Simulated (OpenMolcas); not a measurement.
# quartet SiH3 at 6 levels

We compute a comparison of 6 runs (UHF/6-31G, U-r2SCAN/6-31G, UM06-2X/6-31G, UPBE/6-31G, ROMP2/6-31G, ROCCSD(T)/6-31G) of quartet SiH3. 

The calculation is run with OpenMolcas 26.06.

## 1. Starting point

The species is SiH3 (4 atoms), meant as a quartet with charge 0. SMILES of the parent species: `[SiH3]`. Geometry: relaxed at PBE0-D4/def2-TZVP. That shape belongs to the parent species and isn't relaxed for this state.

Bond lengths: Si1–H2 1.486 Å, Si1–H3 1.486 Å, Si1–H4 1.486 Å. Angles: H2–Si1–H3 111.2°, H2–Si1–H4 111.2°, H3–Si1–H4 111.2°.

## 2. A single-point energy at UHF/6-31G (run 1)

Contents of run.input:

```
&GATEWAY
 BASLIB
 $CurrDir
 COORD
 4
 angstrom
 Si       0.293780      -0.026900      -0.164030
 H        0.559150       0.665300       1.123900
 H       -0.224040      -1.401650       0.060130
 H       -0.628890       0.763250      -1.019990
 BASIS
 6-31G
 GROUP
 NoSym

&SEWARD

&SCF
 UHF
 SPIN
 4
 THRESHOLDS
 1e-10 1e-07 1e-07 1e-05
 PRORBITALS
 1 1
```

The basis set 6-31G is read from a file made from the Basis Set Exchange's data (not shown).

On the command line:

```console
$ export MOLCAS_MEM=1860
$ pymolcas run.input > run.log
```

Output:

```text
--- Start Module: gateway ---
[...]
--- Stop Module: gateway /rc=_RC_ALL_IS_WELL_ ---
--- Start Module: seward ---
[...]
      Basis functions           19
--- Stop Module: seward /rc=_RC_ALL_IS_WELL_ ---
--- Start Module: scf ---
[...]
       Convergence after  33 Iterations
[...]
::    Total SCF energy                               -290.2444609173
[...]
      Total spin, S                                     1.5012515573
[...]
      Total electronic charge=   17.000000
      Total            charge=   -0.000000
[...]
      Dipole Moment (debye):
      Origin of the operator (angstrom)=    0.2556   -0.0234   -0.1427
                   X=  2.6303E-01               Y=  8.6861E-01               Z=  1.6425E+00           Total=  1.8765E+00
      Quadrupole Moment (debye*angstrom):
[...]
--- Stop Module: scf /rc=_RC_ALL_IS_WELL_ ---
[...]
```

It took 2.1 s on 1 thread of Arm Neoverse V1, shared host; peak memory 0.37 GiB.

## 3. The energy at U-r2SCAN/6-31G (run 2)

Contents of run.input:

```
&GATEWAY
 BasLib=$CurrDir
 Coord
 4
 angstrom
 Si       0.293780      -0.026900      -0.164030
 H        0.559150       0.665300       1.123900
 H       -0.224040      -1.401650       0.060130
 H       -0.628890       0.763250      -1.019990
 Basis=6-31G
 Group=NoSym

&SEWARD
 GridInput
 Grid=UltraFine
 End of Grid

&SCF
 UHF
 Spin=4
 KSDFT=2
 1.0 MGGA_X_R2SCAN
 1.0 MGGA_C_R2SCAN
 Thresholds=1e-10 1e-07 1e-07 1e-05
 PrOrbitals=1 1
```

The basis set 6-31G is read from a file made from the Basis Set Exchange's data (not shown).

On the command line:

```console
$ export MOLCAS_MEM=1860
$ pymolcas run.input > run.log
```

Output:

```text
--- Start Module: gateway ---
[...]
--- Stop Module: gateway /rc=_RC_ALL_IS_WELL_ ---
--- Start Module: seward ---
[...]
      Basis functions           19
--- Stop Module: seward /rc=_RC_ALL_IS_WELL_ ---
--- Start Module: scf ---
[...]
       Convergence after  33 Iterations
[...]
::    Total KS-DFT energy                            -290.8243453129
[...]
      Total spin, S                                     1.5006128565
[...]
      Total electronic charge=   17.000000
      Total            charge=   -0.000000
[...]
      Dipole Moment (debye):
      Origin of the operator (angstrom)=    0.2556   -0.0234   -0.1427
                   X= -1.3595E+00               Y=  7.3448E-01               Z= -4.2550E-01           Total=  1.6027E+00
      Quadrupole Moment (debye*angstrom):
[...]
--- Stop Module: scf /rc=_RC_ALL_IS_WELL_ ---
[...]
```

It took 17 s on 1 thread of Arm Neoverse V1, shared host; peak memory 0.37 GiB.

Run 3 isn't shown in full; the table further down has it.

## 4. A single-point energy at UPBE/6-31G (run 4)

Contents of run.input:

```
>>> EXPORT MOLCAS_PRINT=2

&GATEWAY
  BasLib=$CurrDir
  Coord
  4
  angstrom
  Si       0.293780      -0.026900      -0.164030
  H        0.559150       0.665300       1.123900
  H       -0.224040      -1.401650       0.060130
  H       -0.628890       0.763250      -1.019990
  Basis=6-31G
  Group=NoSym

&SEWARD
  GridInput
  Grid=UltraFine
  End of Grid

&SCF
  UHF
  Spin=4
  KSDFT=PBE
  Thresholds=1e-10 1e-07 1e-07 1e-05
  PrOrbitals=1 1
```

The basis set 6-31G is read from a file made from the Basis Set Exchange's data (not shown).

On the command line:

```console
$ export MOLCAS_MEM=1860
$ pymolcas run.input > run.log
```

Output:

```text
--- Start Module: gateway ---
[...]
--- Stop Module: gateway /rc=_RC_ALL_IS_WELL_ ---
--- Start Module: seward ---
[...]
      Basis functions           19
--- Stop Module: seward /rc=_RC_ALL_IS_WELL_ ---
--- Start Module: scf ---
[...]
       Convergence after  30 Iterations
[...]
::    Total KS-DFT energy                            -290.6996745650
[...]
      Total spin, S                                     1.5002867801
[...]
      Total electronic charge=   17.000000
      Total            charge=   -0.000000
[...]
      Dipole Moment (debye):
      Origin of the operator (angstrom)=    0.2556   -0.0234   -0.1427
                   X= -4.0724E-01               Y=  6.3929E-01               Z=  1.4340E+00           Total=  1.6220E+00
      Quadrupole Moment (debye*angstrom):
[...]
--- Stop Module: scf /rc=_RC_ALL_IS_WELL_ ---
[...]
```

Run time: 11 s. Hardware: 1 thread of Arm Neoverse V1, shared host; peak memory 0.37 GiB.

Run 5 isn't shown in full; the table further down has it.

## 5. The energy at ROCCSD(T)/6-31G (run 6)

Contents of run.input:

```
* H3Si CCSD(T)
&GATEWAY
BasLib=$CurrDir
Coord
4
angstrom
Si       0.293780      -0.026900      -0.164030
H        0.559150       0.665300       1.123900
H       -0.224040      -1.401650       0.060130
H       -0.628890       0.763250      -1.019990
Basis=6-31G
Group=NoSym
&SEWARD
&SCF
UHF
Spin=4
Thresholds=1e-10 1e-07 1e-07 1e-05
PrOrbitals=1 1
&RASSCF
FileOrb=$Project.UnaOrb
Spin=4
Nactel=3 0 0
Inactive=7
Ras2=3
OutOrbitals=Canonical
OrbListing=Nothing
&MOTRA
JobIph
Frozen=5
&CCSDT
CCT
Triples=3
Iterations=80
Accuracy=1e-08
Extrapolation=5 4
```

The basis set 6-31G is read from a file made from the Basis Set Exchange's data (not shown).

On the command line:

```console
$ export MOLCAS_MEM=1860
$ pymolcas run.input > run.log
```

Output:

```text
--- Start Module: gateway ---
[...]
--- Stop Module: gateway /rc=_RC_ALL_IS_WELL_ ---
[...]
      Basis functions           19
[...]
       Convergence after  33 Iterations
[...]
::    Total SCF energy                               -290.2444609173
[...]
      Total spin, S                                     1.5012515573
[...]
      Number of active orbitals                  3
[...]
      Spin quantum number                      1.5
[...]
      Active orbitals                            3
[...]
      Number of CSFs                             1
[...]
      Number of root(s) required                 1
[...]
      Convergence after 15 iterations
[...]
      printout of CI-coefficients larger than  0.05 for root  1
      energy=    -290.243213
      conf/sym  111     Coeff  Weight
             1  uuu   1.00000 1.00000
      Natural orbitals and occupation numbers for root  1
      sym 1:   1.000000   1.000000   1.000000
      ************************************************************************************************************************
      *                                                    Final results                                                     *
[...]
::    RASSCF root number  1 Total energy:   -290.24321342
[...]
      Total electronic charge=   17.000000
      Total            charge=   -0.000000
[...]
      Dipole Moment (debye):
      Origin of the operator (angstrom)=    0.2556   -0.0234   -0.1427
                   X=  2.3732E-01               Y=  8.7807E-01               Z=  1.6711E+00           Total=  1.9026E+00
      Quadrupole Moment (debye*angstrom):
[...]
--- Start Module: motra ---
[...]
      Convergence after                    29  Iterations
      Total energy (diff) :    -290.30359158       0.00000000
[...]
 METHOD                       : CCSD+T(CCSD)+<T3(1)WT1>+<T3(1)UT2> = CCSD(T)
[...]
       CCSD     =      -290.3035915787511
[...]
```

Wall time 3.3 s (1 thread of Arm Neoverse V1, shared host); peak memory 0.37 GiB.

## 6. The series

```csv
run,level,integration grid,frozen core orbitals,energy (Eh),dipole moment (D),HOMO energy (eV),⟨S²⟩,wall time
1,UHF/6-31G,–,–,-290.244461,1.88,-3.69,3.755,2.1 s
2,U-r2SCAN/6-31G,UltraFine,–,-290.824345,1.60,-0.72,3.752,17 s
3,UM06-2X/6-31G,UltraFine,–,-290.808828,1.43,-2.09,3.753,17 s
4,UPBE/6-31G,UltraFine,–,-290.699675,1.62,-0.56,3.751,11 s
5,ROMP2/6-31G,–,5,-290.287817,–,–,–,3 s
6,ROCCSD(T)/6-31G,–,5,-290.304596,–,–,–,3.3 s
```

## 7. What came out

```
             quantity          value
  run 6: total energy  -290.30460 Eh
run 6: (T) correction      -1.00 mEh
```

Over runs 1, 2, 3, 4 the dipole moment (its size) runs from 1.43 D (UM06-2X/6-31G) to 1.88 D (UHF/6-31G). Totals of different functionals can't be ranked against each other. All runs together took 53 s, the longest 17 s.
